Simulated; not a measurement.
**SiH2 (triplet): trial inputs and their diagnosis at distance Si1–H2 = 1.486 Å**

2 inputs are run for SiH2 (triplet) as typed; the log has to tell whether the result can be used and what must change.

The runs use an electronic-structure code, Gaussian basis; the settings change from run to run.

17 further runs of the same task are left out: 14 that didn't finish, 3 set aside as unsound or not needed.

## Step 1: The system

The geometry derives from a PBE0/def2-TZVP stationary point (not a proven minimum). One bond is set to the value named and the two fragments are kept rigid.

3 atoms, charge 0, spin multiplicity 3.

Atoms are counted from 1 here; the program's logs count them from 0.

Bond lengths: Si1–H2 1.486 Å, Si1–H3 1.486 Å. Angles: H2–Si1–H3 118.7°.

## Step 2: Try 1

File in.yaml:

```yaml
crystal:
  periodic: [false, false, false]
  atoms:
    - {symbol: Si, position_ang: [0.000000, -0.050740, 0.000000]}
    - {symbol: H, position_ang: [0.000000, 0.706913, -1.278374]}
    - {symbol: H, position_ang: [0.000000, 0.706912, 1.278374]}
basis:
  gaussian: {orbitals: cc-pVDZ}
magnetization: {spin_polarized: false, initial_magnetization: 2}
correlation: {method: sc_nevpt2, electrons: valence, active_space: {window: {electrons: 4, orbitals: 4}, states: [{multiplicity: 3, weights: [1, 1]}], root: 2}}
```

On the command line:

```sh
$ dft run in.yaml --threads 1 --pin off --events-out ev --progress --plain --max-ram 2393MiB
```

What it wrote:

```text
Error: the active space averages no state 2, counted from zero
```

Wall time 0.03 s (1 thread of Arm Neoverse V2, shared host).

**Diagnosis.** The run was refused. The root asked for lies beyond the states averaged. To mend it, average more states or name a lower root.

## Step 3: Try 2

File in.yaml:

```yaml
crystal:
  periodic: [false, false, false]
  atoms:
    - {symbol: Si, position_ang: [0.000000, -0.050740, 0.000000]}
    - {symbol: H, position_ang: [0.000000, 0.706913, -1.278374]}
    - {symbol: H, position_ang: [0.000000, 0.706912, 1.278374]}
basis:
  gaussian: {orbitals: cc-pVDZ}
magnetization: {spin_polarized: false, initial_magnetization: 2}
correlation: {method: mrci, electrons: outside_noble_gas}
```

Same command.

What it wrote:

```text
Error: YAML parse error: error: line 10 column 23: unknown variant `mrci`, expected one of mp2, rpa, ccsd, ccsd_t, bccd, bccd_t, ccsdt, ccsdt_q, ccsdt_q_b, ccsdtq, fci, sc_nevpt2, fic_nevpt4_sd, fic_mrcisd_q, fic_mrcisd_q_relaxed
  --> <input>:10:23
   |
 8 |   gaussian: {orbitals: cc-pVDZ}
 9 | magnetization: {spin_polarized: false, initial_magnetization: 2}
10 | correlation: {method: mrci, electrons: outside_noble_gas}
   |                       ^ unknown variant `mrci`, expected one of mp2, rpa, ccsd, ccsd_t, bccd, bccd_t, ccsdt, ccsdt_q, ccsdt_q_b, ccsdtq, fci, sc_nevpt2, fic_nevpt4_sd, fic_mrcisd_q, fic_mrcisd_q_relaxed
```

Run time: 0.03 s. Hardware: 1 thread of Arm Neoverse V2, shared host.

**Diagnosis.** The run was refused. The method's name isn't one that the program knows. Cure: name one from the list in the message.

## Step 4: How the runs ended

| try | level | ended | cause | time |
| --- | --- | --- | --- | --- |
| 1 | NEVPT2(4,4)/cc-pVDZ | refused | the root asked for lies beyond the states averaged | 0.03 s |
| 2 | 'mrci'/cc-pVDZ | refused | the method's name isn't one that the program knows | 0.03 s |

2 refused.
